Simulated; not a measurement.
The C1–C2 bond of C2H4O (SMILES CC=O) is stretched (multiplicity 1, the rest rigid).
Geometry at rest (charge 0, multiplicity 1):
```tsv
atom	x (Å)	y (Å)	z (Å)
C	-1.1504	0.2077	-0.1133
C	0.3187	0.2754	0.1841
O	1.1109	-0.5935	-0.0708
H	-1.4303	1.0464	-0.7576
H	-1.7156	0.3246	0.8160
H	-1.4068	-0.7352	-0.5923
H	0.6557	1.2136	0.6755
```

Frozen-core correlation.

Codes used: unnamed code (Gaussian orbitals). Values without a source in brackets are computed.

Energies above the point at 1.500 Å (the B3LYP-D3(BJ) bond length), FIC-MRCISD+Q on CASSCF(2,2)/cc-pVTZ (kcal/mol): 10.32 at 1.350 Å; 5.31 at 1.650 Å; 97.41 at 4.801 Å.

Task: Take the last value as the depth D of a Morse curve D(1 − e^(−a(R − R₀)))², fit a and R₀ to the two near points, and test it at 2.026 and 2.626 Å.

Result: 
With D = 97.4, both near points (counted from the curve's value at 1.500 Å) are met by a = 1.82 Å⁻¹ and R₀ = 1.505 Å, so k = 2Da² = 648 kcal/(mol Å²). The curve then gives 36.6 and 73.8 kcal/mol; the level itself gives 37.4 and 77.8, so Morse is off by -0.8 and -4.0.

The program is a first-principles code.
